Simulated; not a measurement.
Someone proposes this structure and relaxes it. CHO (intended: SMILES [CH]=O), bond C1-H3 stretched by 0.9 A.

```xyz
3

C      0.2371     0.4752     0.0390
O      1.3005    -0.0359     0.0127
H     -1.5376    -0.4392    -0.0518
```
Charge 0, spin multiplicity 2.

Calculation: frozen-core CCSD(T)/def2-TZVP, unrestricted.

After 22 energy evaluations the energy has fallen by 28.24 kJ/mol and it ends as separated CO + H (closest contact O2···H3 4.3 Å). The end point (Cs): very flat minimum (lowest mode 5 cm⁻¹; its symmetry is not resolved).

Final geometry:
```xyz
3

C      1.2190     1.0972     0.0981
O      1.4657    -0.0069     0.0169
H     -2.6847    -1.0902    -0.1151
```

Another start of this set ends 69.6 kJ/mol lower at this level (the intended structure, SMILES [CH]=O; Cs). At the end point <S²> of the reference = 0.75. Which piece holds the spin is not read from the run. Distances between the pieces and their soft modes are only loosely converged. Bonds are judged by distance (1.2 times the sum of covalent radii, 1.32 for bridging hydrogen, 1.5 where pieces are held stiffly; atoms across a flat four-ring of two O, N, S or halogen bridges, and doubly bridged s-block atoms, are not joined).
